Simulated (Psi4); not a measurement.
# SF (Monosulfur monofluoride) at UCCSD/cc-pVQZ (sweep point 3)

Aim: the vertical ionisation energy of SF (Monosulfur monofluoride) at UCCSD/cc-pVQZ (sweep point 3), from 2 runs. 

The calculation is run with Psi4 1.11.

### Step 1. The structure to begin with

SF has 2 atoms, charge 0, and is taken as a doublet. As SMILES, `F[S]`. The coordinates come from a PBE0-D4/def2-TZVP relaxation.

Bond lengths: F1–S2 1.594 Å.

### Step 2. The energy at UCCSD/cc-pVQZ (sweep point 3)

Contents of input.in:

```
memory 1600 MB

molecule {
  0 2
  F      0.000000     0.000000     0.016120
  S      0.000000     0.000000     1.610410
  units angstrom
  symmetry c1
}

set {
  basis cc-pVQZ
  reference uhf
  puream true
  scf_type pk
  num_frozen_docc 6
  maxiter 100
}

result, w = energy('ccsd', return_wfn=True)
print_variables()
```

Run with:

```console
$ psi4 -n 1 input.in input.out
```

input.out:

```text
[...]
  Running in c1 symmetry.
[...]
  Nuclear repulsion =   47.796522801046237
[...]
  Multiplicity = 2
[...]
  Nalpha       = 13
  Nbeta        = 12
[...]
    Number of basis functions: 114
[...]
   @UHF iter   1:  -496.95020476648659   -5.21009e-01   2.25674e-03 DIIS/ADIIS
[...]
   @UHF iter  14:  -496.98173806717364   -5.91172e-12   4.28908e-09 DIIS
[...]
   @S^2 Observed:                7.669025145E-01
[...]
    Orbital Energies [Eh]
    ---------------------
    Alpha Occupied:
       1A    -92.060960     2A    -26.336527     3A     -9.055301
       4A     -6.750541     5A     -6.732540     6A     -6.729740
       7A     -1.643501     8A     -0.985179     9A     -0.732623
      10A     -0.718112    11A     -0.682372    12A     -0.471756
      13A     -0.404582
    Alpha Virtual:
      14A      0.089505    15A      0.274352    16A      0.296573
      17A      0.298226    18A      0.345699    19A      0.382229
      20A      0.384013    21A      0.451129    22A      0.481385
      23A      0.507960    24A      0.762308    25A      0.768510
[...]
  @UHF Final Energy:  -496.98173806717364
   => Energetics <=
    Nuclear Repulsion Energy =             47.7965228010462369
    One-Electron Energy =                -783.6990983181367483
    Two-Electron Energy =                 238.9208374499169167
    Total Energy =                       -496.9817380671736373
  UHF NO Occupations:
  HONO-2 :   11  A 1.9994755
  HONO-1 :   12  A 1.9926221
[...]
 Multipole Moments:
 ------------------------------------------------------------------------------------
     Multipole            Electronic (a.u.)      Nuclear  (a.u.)        Total (a.u.)
 ------------------------------------------------------------------------------------
 L = 1.  Multiply by 2.5417464519 to convert [e a0] to [Debye]
 Dipole X            :         -0.0000000            0.0000000           -0.0000000
 Dipole Y            :          0.0000000            0.0000000            0.0000000
 Dipole Z            :         -0.5145130            0.9590779            0.4445650
 Magnitude           :                                                    0.4445650
[...]
      * MP2 total energy                      = -497.413105374153872
[...]
      * CCSD total energy                     = -497.429022748766215
[...]
```

It took 2 min on 1 thread of Intel Xeon at 2.70GHz, shared host; peak memory 1.3 GiB.

### Step 3. The singlet cation

Contents of job.dat:

```
memory 1.6 GB

molecule {
  1 1
  F      0.000000     0.000000     0.016120
  S      0.000000     0.000000     1.610410
  symmetry c1
}

set {
  reference rhf
  puream true
  scf_type pk
  num_frozen_docc 6
}

result, w = energy("ccsd/cc-pVQZ", return_wfn=True)
print_variables()
```

Run with:

```console
$ psi4 job.dat job.out -n 1
```

job.out:

```text
[...]
  Running in c1 symmetry.
[...]
  Nuclear repulsion =   47.796522801046237
[...]
  Multiplicity = 1
[...]
  Nalpha       = 12
  Nbeta        = 12
[...]
    Number of basis functions: 114
[...]
   @RHF iter   1:  -496.48351327598402   -5.43173e-02   3.03631e-03 ADIIS/DIIS
[...]
   @RHF iter  11:  -496.54999604565734   -9.66338e-12   3.73518e-09 DIIS
[...]
    Orbital Energies [Eh]
    ---------------------
    Doubly Occupied:
       1A    -92.495510     2A    -26.682203     3A     -9.478116
       4A     -7.157417     5A     -7.155638     6A     -7.152455
       7A     -1.961267     8A     -1.289760     9A     -1.039248
      10A     -1.003623    11A     -0.999026    12A     -0.751773
[...]
  @RHF Final Energy:  -496.54999604565734
   => Energetics <=
    Nuclear Repulsion Energy =             47.7965228010462369
    One-Electron Energy =                -774.3609646083872349
    Two-Electron Energy =                 230.0144457616837030
    Total Energy =                       -496.5499960456573376
[...]
 Multipole Moments:
 ------------------------------------------------------------------------------------
     Multipole            Electronic (a.u.)      Nuclear  (a.u.)        Total (a.u.)
 ------------------------------------------------------------------------------------
 L = 1.  Multiply by 2.5417464519 to convert [e a0] to [Debye]
 Dipole X            :         -0.0000000            0.0000000           -0.0000000
 Dipole Y            :         -0.0000000            0.0000000           -0.0000000
 Dipole Z            :          0.2397884            0.9590779            1.1988663
 Magnitude           :                                                    1.1988663
[...]
      * MP2 total energy                      = -496.982858723090828
[...]
      * CCSD total energy                     = -496.999181938701327
[...]
```

It took 48 s on 1 thread of Intel Xeon at 2.70GHz, shared host; peak memory 1.3 GiB.

### Step 4. Summary of results

At UCCSD/cc-pVQZ (sweep point 3), 6 core orbitals frozen:

| quantity | value |
| --- | --- |
| doublet SF: total energy | -497.42902 Eh |
| doublet SF: HOMO energy (Hartree–Fock orbitals) (highest over α and β) | -10.53 eV |
| doublet SF: LUMO energy (Hartree–Fock orbitals) (lowest over α and β) | 0.15 eV |
| doublet SF: correlation energy (6 core orbitals frozen) | -447.3 mEh |
| doublet SF: ⟨S²⟩ of the reference determinant | 0.767 |
| doublet SF: T1 diagnostic | 0.026 |
| singlet cation: total energy | -496.99918 Eh |
| singlet cation: HOMO energy (Hartree–Fock orbitals) | -20.46 eV |
| singlet cation: LUMO energy (Hartree–Fock orbitals) | -10.71 eV |
| singlet cation: HOMO–LUMO gap (Hartree–Fock orbitals) | 9.74 eV |
| singlet cation: correlation energy (6 core orbitals frozen) | -449.2 mEh |
| singlet cation: T1 diagnostic | 0.028 |
| vertical ionisation energy (to the singlet cation) | 11.697 eV |

Removing an electron at fixed nuclei costs 11.70 eV (1129 kJ/mol). Only the singlet of the ionised species was computed; a triplet could lie lower. The T1 diagnostic (singlet cation) of 0.028 is above the customary mark for such species, so a single reference may not serve.
